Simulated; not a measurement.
**Counterpoise correction, worked out**

The pair of HCl (SMILES Cl, atoms 1–2) and CO₂ (SMILES O=C=O, atoms 3–5), both closed shells, in one local arrangement (a lower one may exist), relaxed at PBE0-D4/def2-TZVP:

```
atom    x (Å)    y (Å)    z (Å)
 Cl1  -0.1342   0.3540  -2.8411
  H2   0.0209  -0.1564  -1.6757
  O3  -0.0876   0.4412   2.5363
  C4   0.0373  -0.0639   1.5064
  O5   0.1638  -0.5751   0.4740
```

Computed with an electronic-structure code (basis: def2-TZVPPD); correlated methods freeze the cores.

MP2 total energies in eV:

| system | geometry | basis functions | energy |
| --- | --- | --- | --- |
| pair | pair | all | -17650.01180 |
| HCl | as in the pair | all (partner as ghosts) | -12525.54623 |
| CO₂ | as in the pair | all (partner as ghosts) | -5124.38912 |
| HCl | as in the pair | its own | -12525.53625 |
| CO₂ | as in the pair | its own | -5124.38094 |
| HCl | free (PBE0-D4 minimum) | its own | -12525.53710 |
| CO₂ | free (PBE0-D4 minimum) | its own | -5124.38279 |

(1) Work out the interaction energy with and without the counterpoise correction, the superposition error, and the binding energy from the relaxed fragments.

T1 diagnostic: at most 0.019.

Answers

(1) Without correction: -17650.01180 − (-12525.53625) − (-5124.38094) = -0.09461 eV.
With correction (each fragment in the whole basis): -17650.01180 − (-12525.54623) − (-5124.38912) = -0.07645 eV = -1.76 kcal/mol.
The superposition error is the difference, 0.01816 eV, 19 % of the uncorrected value: each fragment borrows its partner's functions.
Deformation from the free shapes: 0.00085 eV for HCl and 0.00185 eV for CO₂.
Binding energy from relaxed fragments: -0.07645 + 0.00085 + 0.00185 = -0.07375 eV = -1.70 kcal/mol (electronic, without zero-point energy; negative means bound). For comparison, the corrected interaction energy by CCSD(T) at an estimated basis limit (MP2 extrapolated from triple and quadruple zeta, plus CCSD(T) − MP2 in triple zeta) is -0.079 eV.

For scale, one of the runs: CCSD(T)/def2-TZVPPD, 185 basis functions, launched by `dft run in.yaml --threads 2 --pin off --events-out ev --progress --plain --max-ram 5222MiB`. The run took 45 s on 2 CPU threads of an Arm Neoverse V1 (shared host), with 1.9 GiB of host memory at its peak.
